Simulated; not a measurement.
**K₃Ca: from a trial structure to a relaxed crystal**

Computed with an electronic-structure code, DFT PBE, scalar-relativistic, plane waves, PAW. Cutoff 420 eV, Γ-centred k mesh, Gaussian smearing, no spin polarisation in the final step.

The start puts K₃Ca on the Na3As structure type (P6_3/mmc, No. 194), with Ca in place of As, K in place of Na, at a guessed volume.

```
CELL_PARAMETERS angstrom
6.79683 0.00000 0.00000
-3.39841 5.88623 0.00000
0.00000 0.00000 11.87423
ATOMIC_POSITIONS crystal
K 0.00000 0.00000 0.25000
K 0.00000 0.00000 0.75000
K 0.33333 0.66667 0.58330
K 0.66667 0.33333 0.08330
K 0.33333 0.66667 0.91670
K 0.66667 0.33333 0.41670
Ca 0.33333 0.66667 0.25000
Ca 0.66667 0.33333 0.75000
```

Cell and atoms relax at zero pressure; the relaxation can't lower the symmetry of the start.

Energies over the elements count from the elements' standard structures at the same level, with no empirical corrections.

What does it relax into?

It keeps P6_3/mmc (No. 194). The result has the Na3As structure. Conventional cell: a = 7.125 Å, c = 12.728 Å. K on Wyckoff site b (2 atoms of the primitive cell) is coordinated by 3 Ca at 4.11 Å and 6 K at 4.64 Å; K on Wyckoff site f (4 atoms of the primitive cell) has 1 Ca at 4.22 Å, 1 K at 4.29 Å, 6 K at 4.61–4.64 Å and 3 Ca at 4.64 Å; around Ca lie 5 K at 4.11–4.22 Å and 6 K at 4.64 Å.

Space group P6_3/mmc (No. 194). a = 7.125 Å, b = 7.125 Å, c = 12.728 Å, α = 90.00°, β = 90.00°, γ = 120.00°
```
atom site symmetry x y z
   K    2b      -6m2  0.0000  0.0000  0.2500
   K    4f       3m.  0.3333  0.6667  0.5815
  Ca    2c      -6m2  0.3333  0.6667  0.2500
```

What are its volume, energy, density and gap?

The volume per atom is 69.96 Å³. The density is 0.93 g/cm³, the energy over the elements is 0.20 eV/atom and the gap on the 6×6×4 mesh is 0 eV (a metal).

The final run used a 6×6×4 mesh on its 8-atom cell and 0.10 eV smearing. For metals, differences of a few meV/atom aren't resolved. A structure relaxed within its symmetry needn't be a true minimum. The steps took roughly 4 core-minutes in all.